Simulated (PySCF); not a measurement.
**Worked example: the step energy**

An elementary step of CH₅NO₂S, singlet (CH₃NOS ([NH][C]([OH])[SH]) + H₂O → CH₃NOS ([NH2][C]([O])[SH]) + H₂O; H–O, H–O broken or loosened, H–O, N–H formed or tightened). “Start” and “end” are the PBE0-D4/def2-TZVP structures reached by relaxing down either side of its saddle point, with the molecules still in contact.

Computed with PySCF 2.14 with density fitting (its default auxiliary sets; JK sets also for MP2 and CCSD(T)) (basis: def2-TZVPP and def2-QZVPP); correlated methods freeze the cores.

Energies in eV:

| quantity | end | start |
| --- | --- | --- |
| Hartree–Fock, triple zeta (X = 3) | -17486.87935 | -17486.19604 |
| Hartree–Fock, quadruple zeta (X = 4) | -17487.49241 | -17486.80752 |
| MP2 correlation, X = 3 | -28.29736 | -28.45058 |
| MP2 correlation, X = 4 | -30.55623 | -30.70718 |
| CCSD(T) correlation, X = 3 | -30.29444 | -30.46786 |

Task: Work out the step energy at the basis limit: extrapolate Hartree–Fock as E(X) = E∞ + A exp(−7.88 √X) and the MP2 correlation as E(X) = E∞ + B X^−2.97 (the exponents that Neese and Valeev fitted for def2-TZVPP and QZVPP), then add CCSD(T) − MP2 in triple zeta.

Result: Each step is linear, so take the differences first (end − start): Hartree–Fock -0.68331 (X = 3) and -0.68489 (X = 4); MP2 correlation 0.15322 and 0.15095; CCSD(T) correlation 0.17342.
Two points give E∞ = E(4) + w [E(4) − E(3)], with w = 1/(exp(7.88 (2 − √3)) − 1) = 0.1377 for Hartree–Fock and w = 1/((4/3)^2.97 − 1) = 0.7407 for the correlation.
Hartree–Fock: -0.68489 + 0.1377 × (-0.00158) = -0.6851 eV.
MP2 correlation: 0.15095 + 0.7407 × (-0.00227) = 0.1493 eV.
CCSD(T) − MP2: 0.17342 − 0.15322 = 0.0202 eV.
Sum: -0.6851 + 0.1493 + 0.0202 = -0.5156 eV, or -11.89 kcal/mol. Plain CCSD(T) in triple zeta gives -0.5099 eV, so the larger basis shifts the result by -0.0057 eV.

The T1 diagnostic stays at or below 0.015.

Labels in which every atom is bracketed show which atoms are joined, not bond orders.

For scale, one of the runs: CCSD(T)/def2-TZVPP, 236 basis functions, launched by `OMP_NUM_THREADS=4 python run.py`. Time: 20 min of wall clock on 4 CPU threads of an Arm Neoverse V2; the host was shared. Peak host memory: 5.2 GiB.
